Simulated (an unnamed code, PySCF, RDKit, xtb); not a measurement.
# CH5Si2: a search for the lowest isomer

Only the formula CH5Si2 is given (odd number of electrons). Aim: find the structure of lowest free energy at 298.15 K, then its properties.

The funnel: GFN2-xTB relaxations, single points with a density functional, relaxations at PBE0-D3(BJ)/def2-SVP, harmonic vibrations, and a last energy at a higher level. All values are calculated.

3 further runs of the same task are left out: 3 set aside as unsound or not needed.

## Step 1: Drawing up candidates

A program enumerates the bonding patterns with one Lewis structure each (two rings at most, one unusual centre or charged pair), with their diastereomers. O–O, O–halogen and N–halogen bonds and N–N–N chains are not drawn. That gives 13 candidates.

```csv
label,SMILES,spin
c004,[SiH]=C[SiH3],doublet
c087,[SiH2]C=[SiH2],doublet
c090,[CH]=[SiH][SiH3],doublet
c234,[SiH2]=[C][SiH3],doublet
c346,[CH]1[SiH2][SiH2]1,doublet
c466,C[SiH]=[SiH],doublet
c469,C[Si]=[SiH2],doublet
c554,[SiH]C[SiH2],doublet
c563,[CH][SiH2][SiH2],doublet
c647,[CH2][SiH2][SiH],doublet
c779,C1[SiH][SiH2]1,doublet
c800,C=[SiH][SiH2],doublet
c880,C=[Si][SiH3],doublet
```

Candidates are built by distance geometry, with a force field where one applies, in up to four conformers (letters a to d). 14 starts with atoms placed at random are added, to find patterns that the rules miss.

## Step 2: Search with GFN2-xTB

All 27 starts are relaxed the same way. One of them, c597 (atoms placed at random), in full:

Input file start.xyz:

```xyz
8
c597
C     -1.690760     0.489030     0.805970
Si     0.920170     0.307780     1.353760
Si    -0.173670     0.716070    -0.323630
H      1.472270    -0.567860     0.489420
H     -1.370390    -0.567790     0.518350
H      0.198250     1.942740     1.304380
H     -0.118640    -1.159340     1.186540
H     -0.357660     0.079920    -1.675750
```

Run with:

```sh
xtb start.xyz --gfn 2 --opt --uhf 1
```

The log of the run (excerpt; [...] marks lines left out):

```text
* xtb version 6.7.1
[...]
          :  # basis functions                  29          :
[...]
          :  # electrons                        17          :
[...]
          :  Hamiltonian                  GFN2-xTB          :
[...]
          :  net charge                          0          :
          :  unpaired electrons                  1          :
[...]
   *** convergence criteria satisfied after 20 iterations ***
[...]
   *** GEOMETRY OPTIMIZATION CONVERGED AFTER 50 ITERATIONS ***
[...]
   *** convergence criteria satisfied after 3 iterations ***
[...]
         ::                     SUMMARY                     ::
         :::::::::::::::::::::::::::::::::::::::::::::::::::::
         :: total energy              -8.016002184816 Eh    ::
         :: gradient norm              0.000184885355 Eh/a0 ::
         :: HOMO-LUMO gap              1.556446315926 eV    ::
         ::.................................................::
         :: SCC energy                -8.108259331603 Eh    ::
         :: -> isotropic ES            0.016233042818 Eh    ::
         :: -> anisotropic ES          0.004144526181 Eh    ::
         :: -> anisotropic XC         -0.001310170199 Eh    ::
         :: -> dispersion             -0.005164668395 Eh    ::
         :: repulsion energy           0.092257146787 Eh    ::
         :: add. restraining           0.000000000000 Eh    ::
         :: total charge              -0.000000000000 e     ::
         :::::::::::::::::::::::::::::::::::::::::::::::::::::
[...]
         9        1.0000           -0.2921042              -7.9486 (HOMO)
        10                         -0.2349058              -6.3921 (LUMO)
[...]
     #   Z          covCN         q      C6AA      α(0)
     1   6          2.689    -0.276    35.558     9.759
     2  14          3.667     0.423    99.291    19.096
     3  14          1.838     0.329   187.495    29.099
     4   1          0.916    -0.153     7.841     4.380
     5   1          0.925     0.015     2.816     2.624
     6   1          0.915    -0.135     6.983     4.133
     7   1          0.916    -0.126     6.583     4.013
     8   1          0.913    -0.077     4.815     3.432
[...]
     #   Z sym  total        # sym  WBO       # sym  WBO       # sym  WBO
 ---------------------------------------------------------------------------
     1   6      3.803 --     3      1.653     2      1.030     5      0.957
     2  14      3.805 --     1      1.030     7      0.890     4      0.887
                             6      0.881     3      0.104
     3  14      2.709 --     1      1.653     8      0.895     2      0.104
     4   1      0.977 --     2      0.887
     5   1      1.000 --     1      0.957
     6   1      0.981 --     2      0.881
     7   1      0.983 --     2      0.890
     8   1      0.988 --     3      0.895
 ---------------------------------------------------------------------------
[...]
molecular dipole:
                 x           y           z       tot (Debye)
 q only:       -0.107       0.429      -0.828
   full:       -0.352       0.321      -0.898       2.583
molecular quadrupole (traceless):
[...]
          | TOTAL ENERGY               -8.016002184816 Eh   |
          | GRADIENT NORM               0.000184885355 Eh/α |
          | HOMO-LUMO GAP               1.556446315926 eV   |
           -------------------------------------------------
[...]
```

## Step 3: The minima found

27 of the 27 relaxations converged; 10 ended on a minimum already found. 17 distinct structures remain:

```csv
label,start,SMILES after,spin,energy (kcal/mol),note
c469a,drawn,C[Si]=[SiH2],doublet,0.0,
c466a,drawn,C[SiH]=[SiH],doublet,0.6,
c343,random,[Si]C[SiH3],doublet,9.7,
c439,random and drawn,C=[Si][SiH3],doublet,15.8,
c750,random,C1[SiH][SiH2]1,doublet,17.9,
c373,random,[SiH]=C[SiH3],doublet,18.6,
c800a,drawn,C=[SiH][SiH2],doublet,19.1,
c573,random,[SiH]=C[SiH3],doublet,19.1,
c004a,drawn and random,[SiH]=C[SiH3],doublet,19.8,
c087a,drawn,[SiH2]C=[SiH2],doublet,22.0,
c166,random,C.[Si][SiH],doublet,23.8,fell apart
c234a,drawn,[SiH2]=[C][SiH3],doublet,24.9,
c554a,drawn,[SiH]C[SiH2],doublet,25.3,
c647a,drawn,[CH2][SiH2][SiH],doublet,32.8,
c090a,drawn,[CH]=[SiH][SiH3],doublet,38.7,
c100,random,[CH][Si].[SiH4],doublet,51.9,fell apart
c895,random,[CH2][Si][SiH].[H][H],doublet,53.5,fell apart
```

GFN2-xTB has no spin polarisation, so it can't rank spin states and is rough for open shells.

## Step 4: Second filter: single points

A choice of the minima (the low ones first, few conformers of a pattern, up to a cap) and the lowest that fell apart get a single point at r2SCAN-D4/def2-SVP on the tight-binding geometry, and one at HF/STO-3G for comparison. Within 25 kcal/mol but not screened, among others: c004a. The first, c469a:

Input file input.yaml:

```yaml
crystal:
  periodic: [false, false, false]
  atoms:
    - {symbol: C, position_ang: [1.424397, 1.528708, 2.728723]}
    - {symbol: Si, position_ang: [-0.287322, 2.173685, 2.087800]}
    - {symbol: Si, position_ang: [-1.679407, 0.452560, 2.135548]}
    - {symbol: H, position_ang: [2.160659, 2.330290, 2.718947]}
    - {symbol: H, position_ang: [1.364957, 1.160325, 3.751217]}
    - {symbol: H, position_ang: [1.817262, 0.724925, 2.108483]}
    - {symbol: H, position_ang: [-3.006217, 0.912240, 1.671436]}
    - {symbol: H, position_ang: [-2.006058, -0.973021, 2.396070]}
basis:
  gaussian: {orbitals: def2-SVP}
magnetization: {spin_polarized: true, initial_magnetization: 1}
hamiltonian: {xc: r2scan, dispersion: d4}
scf: {lower_state_search: "off"}
```

Run with:

```sh
dft run input.yaml --threads 1 --pin off --max-ram 2610MiB --events-out events.jsonl --progress --plain --runs-dir runs
```

The log of the run (excerpt; [...] marks lines left out):

```text
Warning: RAYON_NUM_THREADS=1 ignored (pool sized by the plan → 1); use --threads N
Functional definition: r2SCAN
  name "r2SCAN"
[...]
840 factors; their error is unknown
[...]
mean field -16862.99310067 eV, -619.7035663025 hartree, gradient 1.8e-6 eV, S^2 0.759971; 0 other end points of the search recorded, 0 dependent functions left out
reference -16862.99311162 eV, -619.7035667048 hartree; 20, 19 occupied and 55, 56 virtual orbitals, 840 factors
Total energy: -16863.03267360 eV, -619.7050205806 hartree
Checks for a lower state left out: stability, starts, cluster_reference, orbital_swaps, neighbouring_geometries, increment
```

Wall time 4.5 s (1 thread of Arm Neoverse V2, shared host).

Relative energies in kcal/mol, each column from its lowest structure that stays in one piece:

```csv
label,SMILES,spin,GFN2-xTB,HF/STO-3G,r2SCAN-D4/def2-SVP
c750,C1[SiH][SiH2]1,doublet,17.9,21.6,0.0
c343,[Si]C[SiH3],doublet,9.7,0.0,2.5
c466a,C[SiH]=[SiH],doublet,0.6,25.5,4.0
c800a,C=[SiH][SiH2],doublet,19.1,24.6,6.6
c469a,C[Si]=[SiH2],doublet,0.0,23.4,7.3
c439,C=[Si][SiH3],doublet,15.8,20.9,12.4
c373,[SiH]=C[SiH3],doublet,18.6,23.8,13.1
c573,[SiH]=C[SiH3],doublet,19.1,24.3,14.0
c234a,[SiH2]=[C][SiH3],doublet,24.9,32.5,28.3
c087a,[SiH2]C=[SiH2],doublet,22.0,81.9,34.3
```

Measured from c750, GFN2-xTB misplaces c087a by 30 kcal/mol against r2SCAN-D4/def2-SVP, so minima dropped on its energies alone could hide the lowest isomer.

## Step 5: Relaxing the best candidates

6 candidates are relaxed at PBE0-D3(BJ)/def2-SVP (chosen among the lowest in one piece). The first, c750:

Input file input.yaml:

```yaml
crystal:
  periodic: [false, false, false]
  atoms:
    - {symbol: C, position_ang: [0.462830, 0.191666, -0.983444]}
    - {symbol: Si, position_ang: [-1.461217, 0.295025, -0.934343]}
    - {symbol: Si, position_ang: [-0.006133, 0.888977, 0.743553]}
    - {symbol: H, position_ang: [0.131061, 2.336600, 0.889485]}
    - {symbol: H, position_ang: [0.951431, -0.777832, -1.010255]}
    - {symbol: H, position_ang: [0.584100, 0.259262, 1.929280]}
    - {symbol: H, position_ang: [-1.963055, -1.079619, -1.188031]}
    - {symbol: H, position_ang: [1.024752, 0.885971, -1.598986]}
basis:
  gaussian:
    orbitals: def2-SVP
magnetization:
  spin_polarized: true
  initial_magnetization: 1
hamiltonian:
  xc: {name: PBE0}
  dispersion: d3bj
relax:
  f_tol: 0.003
```

Run with:

```sh
dft run input.yaml --threads 1 --pin off --max-ram 2610MiB --events-out events.jsonl --progress --plain --runs-dir runs
```

The log of the run (excerpt; [...] marks lines left out):

```text
Warning: RAYON_NUM_THREADS=1 ignored (pool sized by the plan → 1); use --threads N
[...]
Functional definition: PBE0
  name "PBE0"
[...]
781 factors; integrals over basis functions are off by at most 5.0e-4 eV
[...]
mean field -16857.40652718 eV, -619.4982635135 hartree, gradient 4.2e-5 eV, S^2 0.755587; 0 other end points of the search recorded, 0 dependent functions left out
[...]
reference -16857.40655242 eV, -619.4982644409 hartree; 20, 19 occupied and 55, 56 virtual orbitals, 781 factors
relax step   1: F+E_penalty+E_count = -16857.56549683 eV  Δ(F+E_penalty+E_count) = +0.000e0 eV  max|allowed force component| = 6.771e-1 eV/Å  Δτ_max = 0.0000 Å  (30 SCF iters, accepted)
[...]
relax step   7: F+E_penalty+E_count = -16857.72220614 eV  Δ(F+E_penalty+E_count) = -9.057e-5 eV  max|allowed force component| = 5.664e-3 eV/Å  Δτ_max = 0.0050 Å  (27 SCF iters, accepted)
[...]
reference -16857.56254415 eV, -619.5039970314 hartree; 20, 19 occupied and 55, 56 virtual orbitals, 781 factors
Total energy: -16857.72223683 eV, -619.5098656289 hartree
Atom 0 at     0.507331     0.222205    -1.023947 Å, force     0.000137     0.000734     0.001680 eV/Å
Atom 1 at    -1.397842     0.250614    -0.979748 Å, force    -0.001774    -0.001482    -0.000150 eV/Å
Atom 2 at    -0.014129     0.934913     0.681032 Å, force     0.001385     0.000502    -0.001594 eV/Å
Atom 3 at     0.318388     2.370023     0.892612 Å, force    -0.000046    -0.000785     0.000033 eV/Å
Atom 4 at     1.046201    -0.732095    -1.095169 Å, force     0.000296     0.000163    -0.000057 eV/Å
Atom 5 at     0.226606     0.100962     1.891660 Å, force    -0.000277    -0.000149     0.000706 eV/Å
Atom 6 at    -1.956235    -1.141999    -0.881053 Å, force     0.000126     0.000948    -0.000240 eV/Å
Atom 7 at     0.993449     0.995427    -1.638128 Å, force     0.000153     0.000069    -0.000378 eV/Å
Dipole moment:     0.130937    -0.006558    -0.014810 e Å
```

Run time: 29 s. Hardware: 1 thread of Arm Neoverse V2, shared host.

Energy change by step (eV): 0.0000, -0.1244, -0.1419, -0.1508, -0.1532, -0.1566, -0.1567, -0.1567.

After the run. Bond lengths: C1–Si2 1.906 Å, C1–Si3 1.920 Å, Si2–Si3 2.267 Å, Si3–H4 1.488 Å, C1–H5 1.098 Å, Si3–H6 1.490 Å, Si2–H7 1.504 Å, C1–H8 1.101 Å. Some angles: C1–Si2–Si3 53.9°, Si2–C1–Si3 72.7°, C1–Si3–Si2 53.4°, C1–Si2–H7 111.0°, Si3–Si2–H7 117.3°, Si2–C1–H5 120.3°, Si2–C1–H8 116.4°, Si3–C1–H5 120.9°, Si3–C1–H8 110.8°, C1–Si3–H4 115.1°.

## Step 6: Ranking at PBE0-D3(BJ)/def2-SVP

```csv
label,spin,r2SCAN-D4/def2-SVP (kcal/mol),"PBE0-D3(BJ)/def2-SVP, relaxed (kcal/mol)",time,note
c343,doublet,2.5,0.0,79 s,rearranged to [H]1[Si][CH2][SiH2]1 ‡
c466a,doublet,4.0,1.1,83 s,
c750,doublet,0.0,1.6,29 s,
c469a,doublet,7.3,4.9,69 s,
c800a,doublet,6.6,11.0,32 s,
c439,doublet,12.4,14.3,34 s,
```

‡ marks the bonded skeleton alone, with all bonds drawn single: no Lewis structure was assigned that passes a check against the bond lengths.

c343: Bond lengths: C1–Si2 1.961 Å, C1–Si3 1.842 Å, C1–H4 1.100 Å, Si3–H5 1.488 Å, C1–H6 1.100 Å, Si3–H7 1.488 Å, Si3–H8 1.597 Å. Some angles: Si2–C1–Si3 84.5°, Si2–C1–H4 115.0°, Si2–C1–H6 115.0°, Si3–C1–H4 114.8°, Si3–C1–H6 114.8°, C1–Si3–H5 118.1°, C1–Si3–H7 118.1°, C1–Si3–H8 95.8°, H4–C1–H6 110.7°, H5–Si3–H7 113.0°.

c466a: Bond lengths: C1–Si2 1.877 Å, Si2–Si3 2.281 Å, C1–H4 1.103 Å, C1–H5 1.100 Å, C1–H6 1.103 Å, Si2–H7 1.503 Å, Si3–H8 1.534 Å. Angles: C1–Si2–Si3 124.6°, C1–Si2–H7 108.1°, Si3–Si2–H7 126.8°, Si2–C1–H4 110.4°, Si2–C1–H5 111.3°, Si2–C1–H6 110.5°, Si2–Si3–H8 87.8°, H4–C1–H5 108.8°, H4–C1–H6 107.0°, H5–C1–H6 108.7°.

c750: Bond lengths: C1–Si2 1.906 Å, C1–Si3 1.920 Å, Si2–Si3 2.267 Å, Si3–H4 1.488 Å, C1–H5 1.098 Å, Si3–H6 1.490 Å, Si2–H7 1.504 Å, C1–H8 1.101 Å. Some angles: C1–Si2–Si3 53.9°, Si2–C1–Si3 72.7°, C1–Si3–Si2 53.4°, C1–Si2–H7 111.0°, Si3–Si2–H7 117.3°, Si2–C1–H5 120.3°, Si2–C1–H8 116.4°, Si3–C1–H5 120.9°, Si3–C1–H8 110.8°, C1–Si3–H4 115.1°.

c469a: Bond lengths: C1–Si2 1.914 Å, Si2–Si3 2.278 Å, C1–H4 1.101 Å, C1–H5 1.104 Å, C1–H6 1.102 Å, Si3–H7 1.497 Å, Si3–H8 1.503 Å. Angles: C1–Si2–Si3 102.6°, Si2–C1–H4 110.2°, Si2–C1–H5 109.5°, Si2–C1–H6 113.3°, Si2–Si3–H7 120.0°, Si2–Si3–H8 121.9°, H4–C1–H5 107.4°, H4–C1–H6 108.8°, H5–C1–H6 107.4°, H7–Si3–H8 108.1°.

## Step 7: Vibrations and thermal terms

The lowest few in one piece go on as finalists (c800a, c439 drop out). Harmonic vibrations at PBE0-D3(BJ)/def2-SVP test each finalist and give the zero-point energy and the thermal terms. The first, c343:

Input file input.yaml:

```yaml
basis:
  gaussian:
    orbitals: def2-SVP
crystal:
  periodic: [false, false, false]
  atoms:
    - {symbol: C, position_ang: [1.024362, -0.299154, 0.790589]}
    - {symbol: Si, position_ang: [0.036719, 1.388979, 0.644980]}
    - {symbol: Si, position_ang: [-0.581686, -1.072195, 0.324967]}
    - {symbol: H, position_ang: [1.378258, -0.544294, 1.802693]}
    - {symbol: H, position_ang: [-0.701172, -1.676162, -1.029268]}
    - {symbol: H, position_ang: [1.830537, -0.430492, 0.054037]}
    - {symbol: H, position_ang: [-1.320952, -1.832456, 1.368281]}
    - {symbol: H, position_ang: [-1.391305, 0.298724, 0.205041]}
magnetization:
  spin_polarized: true
  initial_magnetization: 1
hamiltonian:
  xc: {name: PBE0}
  dispersion: d3bj
scf:
  lower_state_search: "off"
phonons: {}
```

Run with:

```sh
dft run input.yaml --threads 1 --pin off --max-ram 2610MiB --events-out events.jsonl --progress --plain --runs-dir runs
```

The log of the run (excerpt; [...] marks lines left out):

```text
Warning: RAYON_NUM_THREADS=1 ignored (pool sized by the plan → 1); use --threads N
Functional definition: PBE0
  name "PBE0"
[...]
786 factors; integrals over basis functions are off by at most 3.3e-4 eV
[...]
mean field -16857.62673228 eV, -619.5063559014 hartree, gradient 2.8e-6 eV, S^2 0.757280; 0 other end points of the search recorded, 0 dependent functions left out
[...]
reference -16857.62675845 eV, -619.5063568631 hartree; 20, 19 occupied and 55, 56 virtual orbitals, 786 factors
[...]
786 factors; integrals over basis functions are off by at most 3.3e-4 eV
mean field -16857.62659742 eV, -619.5063509456 hartree, gradient 2.8e-6 eV, S^2 0.757281; 0 other end points of the search recorded, 0 dependent functions left out
[...]
reference -16857.62662360 eV, -619.5063519074 hartree; 20, 19 occupied and 55, 56 virtual orbitals, 786 factors
[...]
786 factors; integrals over basis functions are off by at most 3.3e-4 eV
[...]
Atom 1 at     0.036719     1.388979     0.644980 Å, force    -0.000152     0.000001     0.000054 eV/Å
Atom 2 at    -0.581686    -1.072195     0.324967 Å, force     0.000259     0.000209     0.000098 eV/Å
Atom 3 at     1.378258    -0.544294     1.802693 Å, force    -0.000073     0.000076    -0.000303 eV/Å
Atom 4 at    -0.701172    -1.676162    -1.029268 Å, force     0.000085    -0.000164     0.000131 eV/Å
Atom 5 at     1.830537    -0.430492     0.054037 Å, force    -0.000179    -0.000022     0.000092 eV/Å
Atom 6 at    -1.320952    -1.832456     1.368281 Å, force     0.000038    -0.000058    -0.000128 eV/Å
Atom 7 at    -1.391305     0.298724     0.205041 Å, force     0.000175     0.000239     0.000043 eV/Å
Dipole moment:     0.048725    -0.420769    -0.014760 e Å
Vibrations: 231.87 337.31 505.43 506.11 675.06 679.60 767.55 778.13 872.34 881.82 930.76 1131.00 1370.85 1765.90 2257.48 2272.56 3100.84 3178.02 cm⁻¹, zero-point energy 1.378868 eV
Checks for a lower state left out: stability, starts, cluster_reference, orbital_swaps, neighbouring_geometries, increment
```

Run time: 94 s. Hardware: 1 thread of Arm Neoverse V2, shared host.

## Step 8: Thermal terms of the finalists

At 298.15 K and 1 atm, ideal gas, rigid rotor and harmonic oscillator:

```csv
label,SMILES,spin,point group,lowest mode (cm⁻¹),zero-point (kcal/mol),G − E (kcal/mol)
c343,[H]1[Si][CH2][SiH2]1 ‡,doublet,Cs,232,31.8,14.3
c466a,[CH3][SiH][SiH] ‡,doublet,C1,85,32.0,12.9
c750,C1[SiH][SiH2]1,doublet,C1,313,31.3,13.5
c469a,[CH3][Si][SiH2] ‡,doublet,C1,116,32.2,13.2
```

Chiral structures get −RT ln 2 for their mirror image.

‡ marks the bonded skeleton alone, with all bonds drawn single: no Lewis structure was assigned that passes a check against the bond lengths.

## Step 9: The final energy

Each finalist gets a single point at CCSD(T)/def2-SVP + MP2/def2-TZVPP - MP2/def2-SVP.

c343, CCSD(T)/def2-SVP:

Edit input.yaml of step 7 so:

```diff
@@ -1,4 +1 @@
-basis:
-  gaussian:
-    orbitals: def2-SVP
 crystal:
@@ -14,2 +11,5 @@
     - {symbol: H, position_ang: [-1.391305, 0.298724, 0.205041]}
+basis:
+  gaussian:
+    orbitals: def2-SVP
 magnetization:
@@ -17,7 +17,6 @@
   initial_magnetization: 1
-hamiltonian:
-  xc: {name: PBE0}
-  dispersion: d3bj
+correlation:
+  method: ccsd_t
+  frozen_orbitals: {H: 0, C: 1, Si: 5}
 scf:
-  lower_state_search: "off"
-phonons: {}
+  omitted_lower_state_checks: [cluster_reference]
```

Run with:

```sh
dft run input.yaml --threads 1 --pin off --max-ram 2610MiB --events-out events.jsonl --progress --plain --runs-dir runs
```

The log of the run (excerpt; [...] marks lines left out):

```text
Warning: RAYON_NUM_THREADS=1 ignored (pool sized by the plan → 1); use --threads N
Functional definition: HF
  name "HF"
[...]
741 factors; integrals over basis functions are off by at most 1.1e-3 eV
[...]
mean field -16826.13206634 eV, -618.3489482759 hartree, gradient 4.8e-6 eV, S^2 0.777616; 0 other end points of the search recorded, 0 dependent functions left out
11 core orbitals not correlated: weight in the atoms' cores, before any rotation towards them, 1.000 or more for the frozen orbitals, at most 0.000 for the correlated occupied ones
reference -16826.13206634 eV, -618.3489482759 hartree; 9, 8 occupied and 55, 56 virtual orbitals, 741 factors
second order -8.66067880 eV of doubles, -0.00000000 eV of singles
cycle   1  -9.56215629 eV  change   -9.0e-1 eV  update   8.8e-2
[...]
cycle  11  -10.00921457 eV  change   -2.9e-6 eV  update   1.3e-5
perturbative correction -0.33662097 eV, -0.0123705924 hartree
Total energy: -16836.47790187 eV, -618.7291507192 hartree
Checks for a lower state left out: cluster_reference
```

Wall time 6 s (1 thread of Arm Neoverse V2, shared host).

## Step 10: c343 at MP2/def2-TZVPP

Input file input.yaml:

```yaml
crystal:
  periodic: [false, false, false]
  atoms:
    - symbol: C
      position_ang: [1.024362, -0.299154, 0.790589]
    - symbol: Si
      position_ang: [0.036719, 1.388979, 0.644980]
    - symbol: Si
      position_ang: [-0.581686, -1.072195, 0.324967]
    - symbol: H
      position_ang: [1.378258, -0.544294, 1.802693]
    - symbol: H
      position_ang: [-0.701172, -1.676162, -1.029268]
    - symbol: H
      position_ang: [1.830537, -0.430492, 0.054037]
    - symbol: H
      position_ang: [-1.320952, -1.832456, 1.368281]
    - symbol: H
      position_ang: [-1.391305, 0.298724, 0.205041]
basis:
  gaussian: {orbitals: def2-TZVPP}
magnetization: {spin_polarized: true, initial_magnetization: 1}
correlation: {method: mp2, frozen_orbitals: {H: 0, C: 1, Si: 5}}
```

Run with:

```sh
dft run input.yaml --threads 1 --pin off --max-ram 2610MiB --events-out events.jsonl --progress --plain --runs-dir runs
```

The log of the run:

```text
Warning: RAYON_NUM_THREADS=1 ignored (pool sized by the plan → 1); use --threads N
Functional definition: HF
  name "HF"
  exchange = exact_x
  correlation = 0
1057 factors; integrals over basis functions are off by at most 9.7e-4 eV
mean field evaluation 1: about -16829.9925 eV, gradient 2.1e1 eV
mean field evaluation 2: about -16829.9977 eV, gradient 2.1e1 eV
mean field evaluation 4: about -16832.8156 eV, gradient 2.6e0 eV
mean field evaluation 8: about -16832.9225 eV, gradient 1.0e-2 eV
mean field -16832.92249351 eV, -618.5984918718 hartree, gradient 1.8e-6 eV, S^2 0.785415; 0 other end points of the search recorded, 0 dependent functions left out
11 core orbitals not correlated: weight in the atoms' cores, before any rotation towards them, 1.000 or more for the frozen orbitals, at most 0.000 for the correlated occupied ones
reference -16832.92249351 eV, -618.5984918718 hartree; 9, 8 occupied and 165, 166 virtual orbitals, 1057 factors
second order -10.74905435 eV of doubles, -0.00000000 eV of singles
Total energy: -16843.67154786 eV, -618.9935123331 hartree
```

Wall time 6 s (1 thread of Arm Neoverse V2, shared host).

(Continued in part 2 of 2.)
